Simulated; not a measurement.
What a trial cell of Ta2S relaxes into

These are results of DFT PBE, scalar-relativistic, plane waves, PAW, not measurements. Cutoff 420 eV, Γ-centred k mesh, Gaussian smearing, no spin polarisation in the final step.

The start puts Ta2S on the anti-anatase structure type (I4_1/amd, No. 141), with S in place of Ti, Ta in place of O, at a guessed volume.

```xyz
6
Lattice="-2.2444 2.2444 5.6416 2.2444 -2.2444 5.6416 2.2444 2.2444 -5.6416" Properties=species:S:1:pos:R:3 pbc="T T T"
Ta    0.0000    0.0000    2.3311
Ta    0.0000    2.2444    5.1519
Ta    0.0000    2.2444    0.4897
Ta    0.0000    0.0000    8.9520
S     0.0000    0.0000    0.0000
S     0.0000    2.2444    2.8208
```

Steps on the 6×6×6 mesh (6 atoms). 10 of 11 steps are shown, and the free energy counts from the last. Trial steps that were taken back and renewals of the plane-wave basis can be among the rows.

```tsv
step	ΔF (meV/atom)	V (Å³/atom)	P (GPa)	largest force component (eV/Å)
1	757.2	18.95	10.54	1.654
2	571.9	19.50	-4.46	0.542
3	467.8	18.77	-3.38	0.438
4	372.3	18.03	-0.63	1.101
5	270.1	17.33	2.66	1.855
6	144.9	16.63	6.65	2.074
7	54.3	16.33	7.84	1.066
8	5.4	16.90	0.13	0.122
9	0.9	16.85	0.67	0.025
11	0.0	16.91	-0.01	0.009
```

A final relaxation ran on a 12×12×12 mesh. The relaxed crystal, I4_1/amd (No. 141):

```cif
data_structure
_symmetry_space_group_name_H-M 'I4_1/amd:1'
_symmetry_Int_Tables_number 141
_cell_length_a 4.8800
_cell_length_b 4.8800
_cell_length_c 8.5218
_cell_angle_alpha 90.000
_cell_angle_beta 90.000
_cell_angle_gamma 90.000
_cell_volume 202.94
loop_
_atom_site_label
_atom_site_type_symbol
_atom_site_symmetry_multiplicity
_atom_site_Wyckoff_symbol
_atom_site_fract_x
_atom_site_fract_y
_atom_site_fract_z
_atom_site_occupancy
Ta1 Ta 8 e 0.00000 0.00000 0.29285 1
S1 S 4 a 0.00000 0.00000 0.00000 1
```

```json
{
 "Volume per atom": "16.91 Å³",
 "Density": "12.89 g/cm³",
 "Energy over the elements": "-0.25 eV/atom",
 "Gap on the 12×12×12 mesh": "0 eV (a metal)"
}
```

The zero of energy is the elements' standard structures at the same level; no fitted shifts are applied.

The final run used a 12×12×12 mesh on its 6-atom cell and 0.10 eV smearing. The k mesh leaves about 4 meV/atom of noise in metals. Spin–orbit coupling is left out.

A structure relaxed within its symmetry needn't be a true minimum.

Cost: 3 runs of about 3.2 core-minutes in all, on Arm Neoverse V1 (shared hosts).